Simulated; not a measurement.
Species: CH2BCl2S, charge 0, multiplicity 2. SMILES: [CH2]SB(Cl)Cl
Geometry: optimised at B3LYP-D3(BJ)/def2-TZVP.

Wanted: enthalpy of formation at 298 K, in kcal/mol. Terms: open shells spin-unrestricted; spin-orbit terms left out; 6-311+G** with 5d, 6d on Na to Ar; non-relativistic; dispersion terms only where a functional's name holds one; valence correlation only. CBS(X,Y): correlation extrapolated as X^-3; Hartree-Fock from the larger set. First-principles rows: single points at B3LYP-D3(BJ) geometries, with unscaled harmonic terms from B3LYP/6-31G* at its own minima, enthalpies of formation by atomisation with measured atoms.

```tsv
species	coefficient	E at B3LYP/6-311+G**, Eh	E at wB97X-V/def2-TZVPD, Eh	H(298 K) - E, kcal/mol
[CH2]SB(Cl)Cl	+1	-1382.90212	-1382.65436	24.73
B atom	-1	-24.66247	-24.65384	-
C atom	-1	-37.85727	-37.84665	-
Cl atom	-2	-460.16762	-460.08005	-
H atom	-2	-0.50216	-0.50049	-
S atom	-1	-398.13360	-398.04881	-
```

The atoms take no thermal term, since their enthalpies of formation at 0 K are used: the result is the sum of coefficient times E, plus the molecule's thermal term, plus number times (enthalpy of formation minus H(298) - H(0)) over the atoms. Measured values of the atoms (G2/97 table in ASE), kcal/mol:

```tsv
atom	number	enthalpy of formation of the gas at 0 K	H(298) - H(0) of the element's standard state
B	1	136.20	0.29
C	1	169.98	0.25
Cl	2	28.59	1.10
H	2	51.63	1.01
S	1	65.66	1.05
```

Coupled cluster is a level with limits of its own, used here on species with T1 under 0.025 (0.045 for open shells) and stable references: CCSD(T)/CBS(cc-pV(T+d)Z,cc-pV(Q+d)Z). Value to compare with, CCSD(T)/CBS(cc-pV(T+d)Z,cc-pV(Q+d)Z): -36.9 kcal/mol. 1 Eh = 627.5095 kcal/mol.

Problem. Compute it at each level from the table, and compare with CCSD(T)/CBS(cc-pV(T+d)Z,cc-pV(Q+d)Z).

Solution. 
- B3LYP/6-311+G**: the sum of coefficient times E is -0.90922 Eh, or -570.54 kcal/mol; the thermal terms add 24.73; the atoms' measured terms add 526.47. Result: -19.3 kcal/mol. Its difference against CCSD(T)/CBS(cc-pV(T+d)Z,cc-pV(Q+d)Z) is 17.6 kcal/mol.
- wB97X-V/def2-TZVPD: the sum of coefficient times E is -0.94398 Eh, or -592.36 kcal/mol; the thermal terms add 24.73; the atoms' measured terms add 526.47. Result: -41.2 kcal/mol. Its difference against CCSD(T)/CBS(cc-pV(T+d)Z,cc-pV(Q+d)Z) is -4.3 kcal/mol.
